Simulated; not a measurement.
Born–Oppenheimer molecular dynamics of BFH₅N (8 atoms, charge 0, multiplicity 1). It starts at the highest image of a converged band. Of that band: Neighbouring images differ by up to 1.4 eV, so the band resolves the path poorly. A vibrational analysis at the climbing image gives one clearly imaginary mode, 1359i cm⁻¹: a first-order saddle point.

All numbers below come from RKS PBE0-D4/def2-SVP.

| Property | Result |
| --- | --- |
| ensemble | NVE (velocity Verlet) |
| time step | 0.5 fs |
| steps asked | 200 |
| starting velocities drawn for | 300 K |
| seed | 4371 |

First frame:

```xyz
8
Properties=species:S:1:pos:R:3
B -0.031 0.132 0.269
N 0.040 0.248 1.822
H -0.820 0.012 2.309
H 0.862 -0.105 2.300
H 1.058 0.005 -0.253
F -1.085 -0.575 -0.210
H -0.325 1.500 0.054
H -0.152 1.338 1.045
```

Task: How far do the bonds stretch over the last three quarters of this one trajectory? (Pairs bonded in most of those frames.)

Result: 
```json
{"bond": "B1–H5", "mean (Å)": "1.221", "spread (Å)": "0.035", "shortest": "1.17", "longest": "1.30"}
{"bond": "B1–F6", "mean (Å)": "1.359", "spread (Å)": "0.049", "shortest": "1.29", "longest": "1.46"}
{"bond": "B1–H7", "mean (Å)": "1.226", "spread (Å)": "0.063", "shortest": "1.12", "longest": "1.34"}
{"bond": "N2–H3", "mean (Å)": "1.028", "spread (Å)": "0.036", "shortest": "0.96", "longest": "1.10"}
{"bond": "N2–H4", "mean (Å)": "1.024", "spread (Å)": "0.026", "shortest": "0.97", "longest": "1.07"}
{"bond": "N2–H8", "mean (Å)": "1.033", "spread (Å)": "0.047", "shortest": "0.95", "longest": "1.15"}
```

Mean temperature of the second half: 740 K. The conserved energy stayed within 0.43 meV per atom of its start (net change -0.025 meV per atom), so the integration is sound. The kinetic energy rose, since the run started high on the potential surface and went downhill. It ends in pieces (BFH2 + H3N), so much of that is their flight and rotation, not heat. A run of 0.1 ps of so small a system gives no equilibrium averages. The orbitals stay closed-shell, which can raise the energy where a bond breaks towards radicals; this wasn't checked here.

The run took 2.8 min on 2 threads of Arm Neoverse V1 (shared host), peak memory 0.12 GiB.
